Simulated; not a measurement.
The input, for the program:

```yaml
crystal:
  periodic: [false, false, false]
  atoms:
    - {symbol: Ga, position_ang: [-0.000007, -0.160848, 2.704498]}
    - {symbol: Ga, position_ang: [-0.000033, -0.165630, 0.427603]}
    - {symbol: O, position_ang: [0.000020, -0.265468, -1.348973]}
    - {symbol: H, position_ang: [0.000020, 0.591945, -1.783128]}
basis:
  gaussian: {orbitals: 6-31G}
magnetization: {spin_polarized: false, initial_magnetization: 3}
correlation: {method: sc_nevpt2, electrons: outside_noble_gas, active_space: {window: {electrons: 9, orbitals: 7}}}
```

```sh
$ dft run in.yaml --threads 1 --pin off --events-out ev --progress --plain --max-ram 2393MiB
```

The program prints:

```
612 factors; integrals over basis functions are off by at most 3.5e-4 eV
mean field evaluation 1: about -106698.6576 eV, gradient 3.5e1 eV
mean field evaluation 2: about -106698.7028 eV, gradient 3.5e1 eV
mean field evaluation 4: about -106701.9143 eV, gradient 3.5e0 eV
mean field evaluation 8: about -106702.0996 eV, gradient 8.2e-1 eV
mean field evaluation 16: about -106702.1324 eV, gradient 1.3e-5 eV
mean field evaluation 32: about -106702.1311 eV, gradient 2.2e-1 eV
mean field -106702.13243267 eV, -3921.2310415976 hartree, gradient 2.3e-6 eV, S^2 3.750000; 3 other end points of the search recorded, 0 dependent functions left out
reference -106702.13243267 eV, -3921.2310415976 hartree; 37, 34 occupied and 32, 35 virtual orbitals, 612 factors
state -106702.75026648 eV, -3921.2537465713 hartree
state -106702.75026648 eV, -3921.2537465713 hartree; corrected -106706.71783415 eV, -3921.3995519940 hartree
state -106702.65511935 eV, -3921.2502499788 hartree
state -106702.65511935 eV, -3921.2502499788 hartree; corrected -106706.74960046 eV, -3921.4007193841 hartree
state -106702.65511935 eV, -3921.2502499788 hartree; corrected -106706.74960046 eV, -3921.4007193841 hartree
WARN: the results are in doubt because another end's mean lies 0.095 eV lower, and its corrected mean 0.032 eV higher
Total energy: -106706.74960046 eV, -3921.4007193841 hartree
In doubt: another end's mean lies 0.095 eV lower, and its corrected mean 0.032 eV higher
```

Ran on 1 thread of Arm Neoverse V2, shared host: 14 s wall, 0.19 GiB peak host memory.
